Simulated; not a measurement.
The input, for the program:

```yaml
crystal:
  periodic: [false, false, false]
  atoms:
    - {symbol: B, position_ang: [0.000000, 0.084416, 0.783587]}
    - {symbol: C, position_ang: [0.000000, -0.120961, -0.584032]}
    - {symbol: H, position_ang: [0.000000, 0.535945, -1.445249]}
basis:
  gaussian: {orbitals: "6-31G*"}
magnetization: {spin_polarized: false}
correlation: {method: ccsd_t, electrons: outside_noble_gas, diis_vectors: 4}
```

```sh
$ dft run in.yaml --threads 1 --pin off --events-out ev --progress --plain --max-ram 2393MiB
```

The program prints:

```
315 factors; integrals over basis functions are off by at most 1.1e-3 eV
mean field evaluation 1: about -1707.3553 eV, gradient 2.6e1 eV
mean field evaluation 2: about -1707.3582 eV, gradient 2.6e1 eV
mean field evaluation 4: about -1710.0730 eV, gradient 3.3e0 eV
mean field evaluation 8: about -1710.3301 eV, gradient 3.8e-1 eV
mean field evaluation 16: about -1710.3347 eV, gradient 9.6e-1 eV
mean field evaluation 32: about -1707.3580 eV, gradient 2.6e1 eV
mean field evaluation 64: about -1710.0534 eV, gradient 9.2e-2 eV
mean field evaluation 96: about -1710.3290 eV, gradient 8.0e-1 eV
mean field evaluation 128: about -1710.0943 eV, gradient 5.5e-1 eV
mean field evaluation 160: about -1708.3416 eV, gradient 1.6e0 eV
mean field evaluation 192: about -1708.0522 eV, gradient 1.8e-2 eV
mean field evaluation 224: about -1706.8100 eV, gradient 1.6e1 eV
mean field -1710.33890797 eV, -62.8537955586 hartree, gradient 1.7e-6 eV, S^2 0.000000; 12 other end points of the search recorded, 0 dependent functions left out; unrestricted orbitals would lower it
determinant -1710.33890797 eV, -62.8537955586 hartree, with singles and doubles -1716.87989655 eV, -63.0941724554 hartree
determinant -1710.33628199 eV, -62.8536990556 hartree, with singles and doubles -1716.93103425 eV, -63.0960517312 hartree
determinant -1710.05340368 eV, -62.8433034695 hartree, with singles and doubles -1715.19764364 eV, -63.0323508010 hartree
determinant -1708.05219541 eV, -62.7697604220 hartree, with singles and doubles -1715.78259475 eV, -63.0538473580 hartree
determinant -1710.33890797 eV, -62.8537955586 hartree, with singles and doubles -1716.93985417 eV, -63.0963758571 hartree
determinant -1710.33628199 eV, -62.8536990556 hartree, with singles and doubles -1716.93839460 eV, -63.0963222188 hartree
mean field evaluation 256: about -1710.3363 eV, gradient 8.4e-3 eV
mean field evaluation 288: about -1712.7231 eV, gradient 1.2e-1 eV
mean field evaluation 320: about -1711.1731 eV, gradient 9.0e0 eV
mean field evaluation 352: about -1712.6222 eV, gradient 2.8e0 eV
mean field evaluation 384: about -1712.7238 eV, gradient 3.2e-2 eV
mean field evaluation 416: about -1712.6445 eV, gradient 2.0e0 eV
unrestricted determinant -1712.72315064 eV, -62.9414148604 hartree, S^2 1.2957
2 core orbitals not correlated: weight in the atoms' cores, before any rotation towards them, 1.000 or more for the frozen orbitals, at most 0.000 for the correlated occupied ones
reference -1710.33628199 eV, -62.8536990556 hartree; 4, 4 occupied and 26, 26 virtual orbitals, 315 factors
second order -5.41645428 eV of doubles, -0.00000000 eV of singles
cycle   1  -6.60211098 eV  change    1.6e-6 eV  update   3.2e-6
cycle   2  -6.60210566 eV  change    5.3e-6 eV  update   2.0e-6
perturbative correction -0.60852614 eV, -0.0223629232 hartree
Total energy: -1717.54691379 eV, -63.1186848868 hartree
```

Ran on 1 thread of Arm Neoverse V1, shared host: 1.2 s wall, 0.08 GiB peak host memory.
